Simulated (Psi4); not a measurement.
**C3H2 (SMILES [CH]C#C) at UB2PLYP/cc-pVTZ (density fitting for correlation)**

Aim: the energy change on altering one bond length of C3H2 at UB2PLYP/cc-pVTZ (density fitting for correlation), from 2 runs. 

Program for the calculation: Psi4 1.11.

**1. The system as given**

C3H2: 5 atoms, total charge 0, spin state triplet. As SMILES, `[CH]C#C`. Geometry: relaxed at GFN2-xTB.

Bond lengths: C1–C2 1.261 Å, C2–C3 1.262 Å, C1–H4 1.048 Å, C3–H5 1.047 Å. Angles: C1–C2–C3 175.8°, C2–C1–H4 174.0°, C2–C3–H5 172.2°.

**2. A single-point energy at UB2PLYP/cc-pVTZ (density fitting for correlation)**

calc.py

```python
import psi4

psi4.set_memory(1600000000)
psi4.set_num_threads(1)
psi4.set_output_file('c3h2.out', False)

mol = psi4.geometry("""
0 3
C     -0.923870     0.606990    -0.606140
C      0.000820     0.001660     0.001450
C      0.873340    -0.679490     0.607010
H     -1.628170     1.198600    -1.108000
H      1.677880    -1.127760     1.105670
units angstrom
symmetry c1
no_reorient
no_com
""")

psi4.set_options({
    'reference': 'uks',
    'puream': True,
    'e_convergence': 1e-09,
    'd_convergence': 1e-08,
    'scf_type': 'pk',
    'dft_radial_points': 99,
    'dft_spherical_points': 590,
    'num_frozen_docc': 3,
    'maxiter': 200,
})

E = psi4.energy("b2plyp/cc-pVTZ", molecule=mol)
print('E =', round(E, 9))
```

Command:

```sh
python calc.py
```

c3h2.out (excerpt; [...] marks lines left out):

```text
[...]
  Running in c1 symmetry.
[...]
  Nuclear repulsion =   48.471825218388609
[...]
  Multiplicity = 3
[...]
  Nalpha       = 11
  Nbeta        = 9
[...]
   @UKS iter   2:  -115.07206215020487   -6.11930e-02   2.83554e-03 DIIS/ADIIS
[...]
   @UKS iter  12:  -115.13728560861912   -2.06910e-11   6.14175e-09 DIIS
[...]
   @S^2 Observed:                2.133999678E+00
[...]
  @UKS Final Energy:  -115.13728560861912
[...]
```

On the terminal:

```text
E = -115.270091338
```

It took 36 s on 1 thread of Intel Xeon Platinum 8488C (Sapphire Rapids), shared host; peak memory 0.71 GiB.

**3. The distorted shape at the same level**

c3h2.xyz

```xyz
5
C3H2
C     -0.571729     0.311193    -0.355217
C      0.352961    -0.294137     0.252373
C      1.225481    -0.975287     0.857933
H     -1.628170     1.198600    -1.108000
H      2.030021    -1.423557     1.356593
```

run.py

```python
import numpy as np
from ase.calculators.psi4 import Psi4
from ase.io import read

mol = read('c3h2.xyz')
calc = Psi4(atoms=mol, method='b2plyp', basis='cc-pVTZ', memory='1600MB', num_threads=1, charge=0, multiplicity=3, label='psi4-calc', reference='uks')
calc.psi4.set_options({'puream': True, 'e_convergence': 1e-09, 'd_convergence': 1e-08, 'scf_type': 'pk', 'dft_radial_points': 99, 'dft_spherical_points': 590, 'num_frozen_docc': 3, 'maxiter': 200})
mol.calc = calc

print(f'energy: {mol.get_potential_energy():.6f} eV')
```

Command:

```sh
python run.py
```

psi4-calc.dat (excerpt; [...] marks lines left out):

```text
[...]
  Running in c1 symmetry.
[...]
  Nuclear repulsion =   47.081574395573583
[...]
  Multiplicity = 3
[...]
  Nalpha       = 11
  Nbeta        = 9
[...]
    Number of basis functions: 118
[...]
   @UKS iter   3:  -115.04117056282473   -1.20497e-01   6.30053e-04 ADIIS/DIIS
[...]
   @UKS iter  15:  -115.04886172675845   -1.45519e-11   8.94372e-09 DIIS
[...]
   @S^2 Expected:                2.000000000E+00
[...]
```

The script printed:

```text
energy: -3134.332447 eV
```

Run time: 39 s. Hardware: 1 thread of Intel Xeon Platinum 8488C (Sapphire Rapids), shared host; peak memory 0.75 GiB.

**4. Outcome**

Level: UB2PLYP/cc-pVTZ (density fitting for correlation), 3 core orbitals frozen.

| quantity | value |
| --- | --- |
| first shape: total energy | -115.27009 Eh |
| first shape: HOMO energy (SCF part's orbitals) (highest over α and β) | -7.62 eV |
| first shape: LUMO energy (SCF part's orbitals) (lowest over α and β) | -0.56 eV |
| first shape: ⟨S²⟩ | 2.134 |
| distorted shape: total energy | -115.18459 Eh |
| distorted shape: HOMO energy (SCF part's orbitals) (highest over α and β) | -7.54 eV |
| distorted shape: LUMO energy (SCF part's orbitals) (lowest over α and β) | -0.39 eV |
| distorted shape: ⟨S²⟩ | 2.183 |
| energy change with the C1–H4 bond stretched from 1.048 to 1.572 Å | 2.327 eV |

In words: With the C1–H4 bond stretched from 1.048 to 1.572 Å the energy rises by 2.33 eV (54 kcal/mol). The first shape isn't relaxed at this level, so the change isn't measured from a minimum. ⟨S²⟩ (first shape) is 2.13 where a pure triplet has 2.00: the reference is spin-contaminated. ⟨S²⟩ (distorted shape) is 2.18 where a pure triplet has 2.00: the reference is spin-contaminated.
